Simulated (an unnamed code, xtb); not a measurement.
Species: C2H3S (charge -1, singlet). It need not be the lowest isomer of its formula. Whether it binds its extra electron was not tested at this geometry. 
Structure (B3LYP-D3(BJ)/def2-TZVP (unnamed code) minimum search):
SMILES: [CH-]1CS1
```xyz
6

C     -0.1130    -0.8262    -0.9350
S     -0.0049    -0.0107     0.8696
C     -0.0216     0.6483    -0.8462
H      0.9222    -1.1936    -1.0633
H      0.8867     1.2037    -1.1091
H     -0.9225     1.2286    -1.0535
```
Charge -1, spin multiplicity 1.

Harmonic wavenumbers from GFN2-xTB (xtb, at its own minimum), cm⁻¹: 583, 689, 862, 921, 1026, 1042, 1129, 1231, 1473, 2532, 2756, 2908.

Question: Give the harmonic wavenumbers at B3LYP-D3(BJ)/def2-TZVP (unnamed code, finite differences of forces, unscaled).

Answer: 430, 616, 883, 922, 994, 1046, 1064, 1232, 1483, 2871, 2966, 3032 cm⁻¹. Zero-point energy 25.1 kcal/mol.

Question: From these and the geometry, give the ideal-gas thermochemistry at 298.15 K and 1 atm (rigid rotor, harmonic oscillator).

Answer: Point group C1, rotational symmetry number 1. Rotational constants 24.95, 10.24, 7.858 GHz. S(trans) 38.15, S(rot) 22.60, S(vib) 1.85, S(elec, spin only) 0.00, S 62.6 cal/(mol K). H(298) - H(0) 2.78 kcal/mol; G - E(el) 9.2 kcal/mol.
